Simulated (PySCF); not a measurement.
## Substituent effects on chemical shifts

Parent skeleton `[CH2:1]=[CH:2][CH:3]=[CH:4][CH:5]=[CH2:6]`; one hydrogen on atom 2 is replaced by X. Hydrogens on one atom are averaged.

Method: geometry: GFN2-xTB, PBE0/pcSseg-1 with gauge-including orbitals, in PySCF (relativity neglected, isolated molecule, single conformer, one averaged value for each set of equivalent atoms).

Referencing at the same level of theory: TMS for 13C (186.93 ppm) and 1H (31.72 ppm).

Parent (X = H): C1 125.6, C2 145.7, C3 142.6, C4 142.6, C5 145.7, C6 125.6, H(C1) 5.52, H(C3) 6.44, H(C4) 6.44 ppm. Effects are Δδ = δ(X) − δ(H), positive for deshielding.

**Question.** Order these by the shift of C3, most shielded first.
A. X = F
B. X = propynyl
C. X = CF3

**Answer.** C (-13.9 ppm), A (-11.7 ppm), B (-2.0 ppm).

**Question.** Order these by the shift of H(C4), most shielded first.
A. X = propynyl
B. X = CF3
C. X = F

**Answer.** B (-0.13 ppm), C (+0.40 ppm), A (+0.52 ppm).

Cost: 4 timed runs behind this (PBE0/pcSseg-1 NMR shielding; inputs of 14 to 19 atoms) needed 24 to 81 s of wall time each, on one thread of Arm Neoverse N1 (where recorded). Some hosts were shared with other jobs, which can slow a run.
